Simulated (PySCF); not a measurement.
## Core-level binding energies of N-cyanomethanimine

N-cyanomethanimine, C2H2N2.
Numbering: `[CH2:1]=[N:2][C:3]#[N:4]`

Computed with delta-SCF UKS SCAN, pcX-2 on the ionised atom, pcseg-1 elsewhere, spin-free X2C in PySCF 2.14.0. These are vertical core ionisation energies against the vacuum level, from separate self-consistent calculations with and without the core hole.

Give the core binding energies atom by atom.

```json
{"atom(s)": "C3", "environment": "cyano carbon", "level": "C 1s", "binding energy (eV)": "293.22", "above the level's lowest (eV)": "0.00", "count": "1"}
{"atom(s)": "C1", "environment": "imine carbon", "level": "C 1s", "binding energy (eV)": "293.39", "above the level's lowest (eV)": "+0.17", "count": "1"}
{"atom(s)": "N4", "environment": "cyano nitrogen", "level": "N 1s", "binding energy (eV)": "405.16", "above the level's lowest (eV)": "0.00", "count": "1"}
{"atom(s)": "N2", "environment": "imine nitrogen", "level": "N 1s", "binding energy (eV)": "407.31", "above the level's lowest (eV)": "+2.15", "count": "1"}
```

The 2 C 1s values lie within 0.17 eV of each other; Gaussian lines of 0.5 eV full width would blend them into one maximum.

Lowest listed N 1s: N4, bonded to C (triple bond). Highest, 2.15 eV above it: N2, bonded to C (double bond) and C. Summing the Pauling electronegativity differences to the bonded atoms, each weighted by its formal bond order, gives -1.47 for the lowest site and -1.47 for the highest; the sum is the same at every site.

Give the binding energy of C 1s of C1 in hartree and in kJ/mol.

293.39 eV = 10.7819 Eh = 28308 kJ/mol.

Which photon energy gives electrons from C 1s of C1 a kinetic energy of 100 eV, and what is their de Broglie wavelength?

hν = 293.39 + 100 = 393.39 eV, recoil neglected; λ = 12.264 Å/√(E/eV) = 1.23 Å.

The unrestricted hole states depart most from a pure doublet (⟨S²⟩ = 0.75; over 0.85 named) for C 1s of C1 (0.96), which makes this value less certain. Isolated species at its PBE0-D3(BJ)/def2-SVP geometry, gas phase.

The PySCF run behind this (6 atoms in its input) took 11 s of wall time on one thread of Arm Neoverse V1, with a peak memory of 0.44 GiB. The host was shared, so the time is rough.
